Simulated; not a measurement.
**Cd₂Ge: from a trial structure to a relaxed crystal**

The calculation used DFT PBE, scalar-relativistic, plane waves, PAW. Cutoff 420 eV, Γ-centred k mesh, Gaussian smearing, no spin polarisation in the final step.

Cd₂Ge was placed on the tetragonal zirconia structure type (P4_2/nmc, No. 137), with Ge in place of Zr, Cd in place of O, at a guessed volume.

```
CELL_PARAMETERS angstrom
4.59687 0.00000 0.00000
0.00000 4.59687 0.00000
0.00000 0.00000 6.61773
ATOMIC_POSITIONS crystal
Cd 0.00000 0.50000 0.20300
Cd 0.00000 0.50000 0.70300
Cd 0.50000 0.00000 0.29700
Cd 0.50000 0.00000 0.79700
Ge 0.00000 0.00000 0.00000
Ge 0.50000 0.50000 0.50000
```

Cell and atoms relax at zero pressure; the relaxation can't lower the symmetry of the start. After a coarse first stage the cell is made exact in the group found at 0.06 Å.

Energies over the elements count from the elements' standard structures at the same level, with no empirical corrections.

(1) Which crystal results?

(2) What are its volume, energy, density and gap?

## Answers

(1) It ends in Fm-3m (No. 225). The result has the fluorite structure. Conventional cell: a = 6.626 Å. Around Cd lie 4 Ge at 2.87 Å and 6 Cd at 3.31 Å; Ge has 8 Cd at 2.87 Å.

```cif
data_structure
_symmetry_space_group_name_H-M 'Fm-3m'
_symmetry_Int_Tables_number 225
_cell_length_a 6.6262
_cell_length_b 6.6262
_cell_length_c 6.6262
_cell_angle_alpha 90.000
_cell_angle_beta 90.000
_cell_angle_gamma 90.000
_cell_volume 290.94
loop_
_atom_site_label
_atom_site_type_symbol
_atom_site_symmetry_multiplicity
_atom_site_Wyckoff_symbol
_atom_site_fract_x
_atom_site_fract_y
_atom_site_fract_z
_atom_site_occupancy
Cd1 Cd 8 c 0.25000 0.75000 0.75000 1
Ge1 Ge 4 a 0.00000 0.00000 0.00000 1
```

(2) The volume per atom is 24.24 Å³. The density is 6.79 g/cm³, the energy over the elements is 0.08 eV/atom and the gap on the 14×14×14 mesh is 0 eV (a metal).

The final run used a 14×14×14 mesh on its 3-atom cell and 0.10 eV smearing. For metals, differences of a few meV/atom aren't resolved. A structure relaxed within its symmetry needn't be a true minimum.

Cost: 3 runs of about 7.2 core-minutes in all, on Arm Neoverse N1 (shared hosts).